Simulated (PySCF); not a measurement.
trimethylamine (C3H9N), SMILES CN(C)C. Atoms are numbered in the order given.

```xyz
13

C      1.2021    -0.6940    -0.0562
N      0.0000     0.0000     0.3511
C     -1.2021    -0.6940    -0.0562
C      0.0000     1.3881    -0.0562
H      1.3185    -0.7612    -1.1646
H      1.2008    -1.7217     0.3411
H      2.0914    -0.1791     0.3411
H     -1.3185    -0.7612    -1.1646
H     -2.0914    -0.1791     0.3411
H     -1.2008    -1.7217     0.3411
H      0.0000     1.5224    -1.1646
H     -0.8906     1.9008     0.3411
H      0.8906     1.9008     0.3411
```

Geometry: B3LYP-D3(BJ)/def2-SVP.

Computed with r2SCAN/def2-TZVP (PySCF).

Atomic charges (e):

```
atom  Löwdin         IAO  meta-Löwdin
----  ------  ----------  -----------
C1     -0.33  (withheld)        -0.24
N2      0.01  (withheld)        -0.19
C3     -0.33  (withheld)        -0.24
C4     -0.33  (withheld)        -0.24
H5      0.10  (withheld)         0.07
H6      0.12  (withheld)         0.11
H7      0.12  (withheld)         0.11
H8      0.10  (withheld)         0.07
H9      0.12  (withheld)         0.11
H10     0.12  (withheld)         0.11
H11     0.10  (withheld)         0.07
H12     0.12  (withheld)         0.11
H13     0.12  (withheld)         0.11
```

**Question.** Some entries are withheld; supply them. (An estimate is asked for; the answer gives what the named calculation found.)

**Answer.** 
- C1, IAO: -0.30
- N2, IAO: -0.24
- C3, IAO: -0.30
- C4, IAO: -0.30
- H5, IAO: 0.10
- H6, IAO: 0.14
- H7, IAO: 0.14
- H8, IAO: 0.10
- H9, IAO: 0.14
- H10, IAO: 0.14
- H11, IAO: 0.10
- H12, IAO: 0.14
- H13, IAO: 0.14

Computed Mayer and Wiberg (Löwdin basis) orders of the bonds:
```json
[
 {"bond": "C1–N2", "Mayer": "0.98", "Wiberg": "1.34"},
 {"bond": "N2–C3", "Mayer": "0.98", "Wiberg": "1.34"},
 {"bond": "N2–C4", "Mayer": "0.98", "Wiberg": "1.34"},
 {"bond": "C1–H5", "Mayer": "0.96", "Wiberg": "0.92"},
 {"bond": "C1–H6", "Mayer": "0.97", "Wiberg": "0.92"},
 {"bond": "C1–H7", "Mayer": "0.97", "Wiberg": "0.92"},
 {"bond": "C3–H8", "Mayer": "0.96", "Wiberg": "0.92"},
 {"bond": "C3–H9", "Mayer": "0.97", "Wiberg": "0.92"},
 {"bond": "C3–H10", "Mayer": "0.97", "Wiberg": "0.92"},
 {"bond": "C4–H11", "Mayer": "0.96", "Wiberg": "0.92"},
 {"bond": "C4–H12", "Mayer": "0.97", "Wiberg": "0.92"},
 {"bond": "C4–H13", "Mayer": "0.97", "Wiberg": "0.92"}
]
```
